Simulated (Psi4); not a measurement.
# CHF (SMILES [CH]F) at CCSD(T)/aug-cc-pVTZ

Aim: the energy change on altering one bond length of CHF at CCSD(T)/aug-cc-pVTZ, from 2 runs. 

The calculation is run with Psi4 1.11.

1 further run of the same task is left out (set aside as unsound or not needed).

### 1 The system as given

CHF has 3 atoms, charge 0, and is taken as a singlet. As SMILES, `[CH]F`. The coordinates come from a GFN2-xTB relaxation.

Bond lengths: C1–F2 1.316 Å, C1–H3 1.069 Å. Angles: F2–C1–H3 121.3°.

### 2 A single-point energy at CCSD(T)/aug-cc-pVTZ

Input file chf.xyz:

```xyz
3
CHF
C     -0.128130    -0.359190    -0.106370
F      0.969610    -0.011280     0.530170
H     -0.841470     0.370470    -0.423800
```

Input file calc.py:

```python
import psi4

psi4.set_memory('1600 MB')
psi4.set_num_threads(1)
psi4.set_output_file('output.dat', False)

with open('chf.xyz') as f:
    atoms = ''.join(f.readlines()[2:])
molecule = psi4.geometry('0 1\n' + atoms + 'symmetry c1\nno_reorient\nno_com')

psi4.set_options({
    'basis': 'aug-cc-pVTZ',
    'puream': True,
    'e_convergence': 1e-09,
    'd_convergence': 1e-08,
    'scf_type': 'pk',
    'num_frozen_docc': 2,
})

energy_value, wavefunction = psi4.energy("ccsd(t)", return_wfn=True)
print(f'total energy {energy_value:.8f} hartree = {energy_value * 27.211386:.5f} eV')
```

On the command line:

```sh
python calc.py
```

output.dat:

```text
[...]
  Running in c1 symmetry.
[...]
  Nuclear repulsion =   26.976024313537518
[...]
  Multiplicity = 1
[...]
  Nalpha       = 8
  Nbeta        = 8
[...]
    Number of basis functions: 115
[...]
   @RHF iter   1:  -137.77677295937659   -7.02252e-01   1.81772e-03 ADIIS/DIIS
[...]
   @RHF iter  11:  -137.79748076850476   -1.90425e-12   1.90650e-09 DIIS
[...]
    Orbital Energies [Eh]
    ---------------------
    Doubly Occupied:
       1A    -26.365405     2A    -11.362465     3A     -1.678570
       4A     -0.928208     5A     -0.768676     6A     -0.715659
       7A     -0.703439     8A     -0.384774
[...]
  @RHF Final Energy:  -137.79748076850476
   => Energetics <=
    Nuclear Repulsion Energy =             26.9760243135375184
    One-Electron Energy =                -243.7326200943805361
    Two-Electron Energy =                  78.9591150123382732
    Total Energy =                       -137.7974807685047267
[...]
 Multipole Moments:
 ------------------------------------------------------------------------------------
     Multipole            Electronic (a.u.)      Nuclear  (a.u.)        Total (a.u.)
 ------------------------------------------------------------------------------------
 L = 1.  Multiply by 2.5417464519 to convert [e a0] to [Debye]
 Dipole X            :        -13.7915110           13.4477446           -0.3437664
 Dipole Y            :          4.2253819           -3.5643825            0.6609994
 Dipole Z            :         -7.1317882            7.0099580           -0.1218303
 Magnitude           :                                                    0.7549425
[...]
      * MP2 total energy                      = -138.192703294518992
[...]
      * CCSD total energy                     = -138.208717822350479
[...]
      * CCSD(T) total energy                  = -138.223906015780301
```

Standard output:

```text
total energy -138.22390602 hartree = -3761.26406 eV
```

Wall time 37 s (1 thread of Intel Xeon 6975P-C (Granite Rapids), shared host); peak memory 1.4 GiB.

### 3 The distorted shape at the same level

Input file calc.inp:

```
memory 1600 MB

molecule m {
  0 1
  C     -0.021096    -0.468672    -0.058741
  F      1.076644    -0.120762     0.577799
  H     -0.841470     0.370470    -0.423800
  symmetry c1
  no_reorient
  no_com
}

set basis aug-cc-pVTZ
set puream true
set e_convergence 1e-09
set d_convergence 1e-08
set scf_type pk
set num_frozen_docc 2

energy("ccsd(t)")
```

On the command line:

```sh
psi4 -i calc.inp -o calc.out -n 1
```

calc.out:

```text
[...]
  Running in c1 symmetry.
[...]
  Nuclear repulsion =   26.447506324792876
[...]
  Multiplicity = 1
[...]
  Nalpha       = 8
  Nbeta        = 8
[...]
    Number of basis functions: 115
[...]
   @RHF iter   1:  -137.76794963534741   -7.42535e-01   1.90860e-03 ADIIS/DIIS
[...]
   @RHF iter  11:  -137.79000200841108   -4.83169e-12   3.23163e-09 DIIS
[...]
    Orbital Energies [Eh]
    ---------------------
    Doubly Occupied:
       1A    -26.370847     2A    -11.383972     3A     -1.684166
       4A     -0.915057     5A     -0.758760     6A     -0.720650
       7A     -0.680718     8A     -0.383793
[...]
  @RHF Final Energy:  -137.79000200841108
   => Energetics <=
    Nuclear Repulsion Energy =             26.4475063247928759
    One-Electron Energy =                -242.6790913048125731
    Two-Electron Energy =                  78.4415829716086250
    Total Energy =                       -137.7900020084110793
[...]
 Multipole Moments:
 ------------------------------------------------------------------------------------
     Multipole            Electronic (a.u.)      Nuclear  (a.u.)        Total (a.u.)
 ------------------------------------------------------------------------------------
 L = 1.  Multiply by 2.5417464519 to convert [e a0] to [Debye]
 Dipole X            :        -16.7739436           16.4817188           -0.2922248
 Dipole Y            :          7.2424763           -6.6677475            0.5747288
 Dipole Z            :         -8.4623163            8.3600444           -0.1022719
 Magnitude           :                                                    0.6528155
[...]
      * MP2 total energy                      = -138.187965926804338
[...]
      * CCSD total energy                     = -138.204790308949612
[...]
      * CCSD(T) total energy                  = -138.220513832995294
[...]
```

Wall time 35 s (1 thread of Intel Xeon 6975P-C (Granite Rapids), shared host); peak memory 1.4 GiB.

### 4 Outcome

Level: CCSD(T)/aug-cc-pVTZ, 2 core orbitals frozen.

| quantity | value |
| --- | --- |
| first shape: total energy | -138.22391 Eh |
| first shape: HOMO energy (Hartree–Fock orbitals) | -10.47 eV |
| first shape: LUMO energy (Hartree–Fock orbitals) | 0.79 eV |
| first shape: HOMO–LUMO gap (Hartree–Fock orbitals) | 11.26 eV |
| first shape: correlation energy (2 core orbitals frozen) | -426.4 mEh |
| first shape: (T) correction | -15.19 mEh |
| first shape: T1 diagnostic | 0.018 |
| distorted shape: total energy | -138.22051 Eh |
| distorted shape: HOMO energy (Hartree–Fock orbitals) | -10.44 eV |
| distorted shape: LUMO energy (Hartree–Fock orbitals) | 0.82 eV |
| distorted shape: HOMO–LUMO gap (Hartree–Fock orbitals) | 11.26 eV |
| distorted shape: correlation energy (2 core orbitals frozen) | -430.5 mEh |
| distorted shape: (T) correction | -15.72 mEh |
| distorted shape: T1 diagnostic | 0.019 |
| energy change with the C1–H3 bond stretched from 1.069 to 1.229 Å | 0.092 eV |

With the C1–H3 bond stretched from 1.069 to 1.229 Å the energy rises by 0.09 eV (8.9 kJ/mol). The first shape isn't relaxed at this level, so the change isn't measured from a minimum. The triples (first shape) make up 3.6 % of the correlation energy. The triples (distorted shape) make up 3.7 % of the correlation energy.
